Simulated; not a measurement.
Input (CCSDT(Q)/aug-cc-pV(D+d)Z): A basis named .json is the Basis Set Exchange file of that set.

Input:
```yaml
crystal:
  periodic: [false, false, false]
  atoms:
    - {symbol: P, position_ang: [0.21742916, 0.00008768, -0.11124905]}
    - {symbol: H, position_ang: [0.24660916, 1.03466768, 0.85216395]}
    - {symbol: H, position_ang: [0.26266116, -1.02505832, 0.86162295]}
    - {symbol: H, position_ang: [-1.26641784, -0.01095232, -0.15062605]}
    - {symbol: H, position_ang: [-2.50428984, 0.00002768, 0.10557495]}
basis:
  gaussian:
    orbitals: aug-cc-pV_D+d_Z.json
magnetization: {spin_polarized: true, initial_magnetization: 1}
correlation: {method: ccsdt_q, electrons: outside_noble_gas}
```

Output:

```
Functional definition: HF
integrals: 0.10 GiB planned
1126 factors; integrals over basis functions are off by at most 2.4e-7 eV
mean field: 0.17 GiB planned
mean field evaluation 1: about -9331.2176 eV, gradient 8.0e0 eV
mean field evaluation 2: about -9331.2179 eV, gradient 8.0e0 eV
mean field evaluation 4: about -9332.3780 eV, gradient 1.4e0 eV
mean field evaluation 8: about -9332.4413 eV, gradient 5.6e-3 eV
mean field evaluation 16: about -9332.4382 eV, gradient 2.6e-1 eV
mean field evaluation 32: about -9328.0684 eV, gradient 1.3e-2 eV
mean field -9332.44125087 eV, -342.9608902137 hartree, gradient 3.0e-6 eV, S^2 0.778803; 0 other end points of the search recorded, 0 dependent functions left out
5 core orbitals not correlated
reference -9332.44125087 eV, -342.9608902137 hartree; 5, 4 occupied and 58, 59 virtual orbitals, 1126 factors
second order -4.05589654 eV of doubles, -0.00000000 eV of singles
coupled cluster: 1.10 GiB planned
cycle   1  -4.68557146 eV  change   -6.3e-1 eV  update   7.2e-2
cycle   2  -5.06951337 eV  change   -3.8e-1 eV  update   3.2e-2
cycle   3  -5.12803504 eV  change   -5.9e-2 eV  update   1.5e-2
cycle   4  -5.12918666 eV  change   -1.2e-3 eV  update   7.9e-3
cycle   5  -5.13342053 eV  change   -4.2e-3 eV  update   3.9e-3
cycle   6  -5.13491112 eV  change   -1.5e-3 eV  update   2.4e-3
cycle   7  -5.13590727 eV  change   -1.0e-3 eV  update   1.1e-3
cycle   8  -5.13690101 eV  change   -9.9e-4 eV  update   5.2e-4
cycle   9  -5.13667970 eV  change    2.2e-4 eV  update   2.5e-4
cycle  10  -5.13637571 eV  change    3.0e-4 eV  update   1.2e-4
cycle  11  -5.13643079 eV  change   -5.5e-5 eV  update   5.9e-5
cycle  12  -5.13646953 eV  change   -3.9e-5 eV  update   3.2e-5
cycle  13  -5.13651151 eV  change   -4.2e-5 eV  update   1.4e-5
cycle  14  -5.13651113 eV  change    3.7e-7 eV  update   6.2e-6
cycle  15  -5.13650210 eV  change    9.0e-6 eV  update   2.9e-6
cycle  16  -5.13650016 eV  change    1.9e-6 eV  update   1.4e-6
cycle  17  -5.13649984 eV  change    3.3e-7 eV  update   7.6e-7
perturbative correction -0.00712434 eV, -0.0002618148 hartree
Total energy: -9337.58487505 eV, -343.1499149158 hartree
```
